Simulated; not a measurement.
Input for the program: FCI/6-31G on CH4 (SMILES C), a point of a bond scan (R = 2.941 Å).

Input:
```yaml
crystal:
  periodic: [false, false, false]
  atoms:
    - {symbol: C, position_ang: [0.00000000, 0.00000000, 0.00000000]}
    - {symbol: H, position_ang: [-1.91706110, -0.73821696, -2.10435999]}
    - {symbol: H, position_ang: [0.12630460, 1.08176828, 0.01282702]}
    - {symbol: H, position_ang: [-0.37572555, -0.33314761, 0.96653142]}
    - {symbol: H, position_ang: [0.95944358, -0.47520698, -0.19996584]}
basis:
  gaussian:
    orbitals: 6-31G
magnetization: {spin_polarized: false}
correlation: {method: fci, electrons: outside_noble_gas}
```

The head of its log:

```
WARN dft: RAYON_NUM_THREADS=2 ignored (pool sized by the plan → 2); use --threads N
Functional definition: HF
integrals: 0.00 GiB planned
390 factors; integrals over basis functions are off by at most 5.4e-8 eV
mean field: 0.04 GiB planned
mean field evaluation 1: about -1083.1110 eV, gradient 2.2e1 eV
mean field evaluation 2: about -1083.1087 eV, gradient 2.2e1 eV
mean field evaluation 4: about -1085.7813 eV, gradient 3.8e0 eV
mean field evaluation 8: about -1085.8395 eV, gradient 4.7e-5 eV
mean field -1085.83946974 eV, -39.9038645044 hartree, gradient 1.5e-6 eV, S^2 0.000000; 0 other end points of the search recorded, 0 dependent functions left out; unrestricted orbitals would lower it
mean field evaluation 16: about -1089.1549 eV, gradient 2.9e0 eV
unrestricted determinant -1089.37591293 eV, -40.0338263948 hartree, S^2 0.9860
1 core orbitals not correlated
reference -1085.83946974 eV, -39.9038645044 hartree; 4, 4 occupied and 12, 12 virtual orbitals, 390 factors
```

Problem. What total energy does the run end on?

Solution. -40.1335 hartree.
